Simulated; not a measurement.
Input file for the program: R-PBE/def2-TZVPPD on C2H6O (SMILES COC) with ghost functions, monomers drawn apart or pushed together. Files ending in .json are basis or fitting sets from the Basis Set Exchange.

Input:
```yaml
crystal:
  periodic: [false, false, false]
  atoms:
    - {symbol: C, position_ang: [-1.09838526, 0.49951149, 4.30472169]}
    - {symbol: O, position_ang: [-0.06884853, -0.17252045, 3.60116334]}
    - {symbol: C, position_ang: [1.16016642, -0.19102460, 4.30580570]}
    - {symbol: H, position_ang: [-0.82650018, 1.54279022, 4.50179297]}
    - {symbol: H, position_ang: [-1.30958219, 0.00071050, 5.25734922]}
    - {symbol: H, position_ang: [-1.98829386, 0.47307547, 3.67898479]}
    - {symbol: H, position_ang: [1.51710693, 0.82598640, 4.50414996]}
    - {symbol: H, position_ang: [1.88409559, -0.70846052, 3.67950414]}
    - {symbol: H, position_ang: [1.05590709, -0.72412478, 5.25750136]}
basis:
  gaussian:
    orbitals: def2-TZVPPD.json
    ghost_atoms:
      - {symbol: C, position_ang: [0.13632074, -0.07180237, -0.24360279]}
      - {symbol: O, position_ang: [0.37616137, 0.91958617, 0.73599155]}
      - {symbol: H, position_ang: [0.78906321, -0.94520369, -0.12156709]}
      - {symbol: H, position_ang: [0.34250758, 0.37162305, -1.21820739]}
      - {symbol: H, position_ang: [-0.90467890, -0.41821696, -0.23988016]}
      - {symbol: H, position_ang: [0.20181930, 0.53538961, 1.61094881]}
hamiltonian:
  xc: {name: PBE}
scf: {lower_state_search: off}
```

### Question
Predict the final total energy.

### Answer
-154.8916 hartree.
